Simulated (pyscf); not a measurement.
H₃C–InH₂ (SMILES [CH3][InH2]) + CH₃• (SMILES [CH3]) → H₃C–CH₃ (SMILES CC) + InH₂• (SMILES [InH2]) (substitution at C; doublet surface; C–In broken, C–C formed). PySCF, gas phase, ωB97X-D3(BJ)/def2-SVP geometries. Rate constants from transition-state theory, ωB97M-D3(BJ)/def2-TZVP energies (ideal gas, 1 atm, RRHO with modes under 100 cm⁻¹ raised to 100, one conformer, R ln 2 for chiral ones without a mode under 150 cm⁻¹; no tunnelling), k in cm³ molecule⁻¹ s⁻¹.

```json
[
 {"T (K)": "298", "1000/T": "3.354", "log10 k": "-32.49"},
 {"T (K)": "600", "1000/T": "1.667", "log10 k": "-22.29"},
 {"T (K)": "900", "1000/T": "1.111", "log10 k": "-18.74"},
 {"T (K)": "1200", "1000/T": "0.833", "log10 k": "?"}
]
```

**Question.** Fit an Arrhenius line to the three values, give the activation energy, and predict k at 1200 K.

**Answer.** Least squares gives log10 k = -12.02 − 6.11 × 1000/T, so Ea = 6.11 × ln 10 × 1.987 = 28.0 kcal/mol, against an electronic barrier of 24.4. At 1200 K the line gives -17.11; the computed value is -16.86 (ΔG‡ = 63.0 kcal/mol), a factor 1.8 over the line, since the plot is curved. One saddle was located; it need not be the lowest between these sides. The angle at the attacked C is 172°. Elements past Kr carry the def2 core potentials, without spin-orbit coupling.
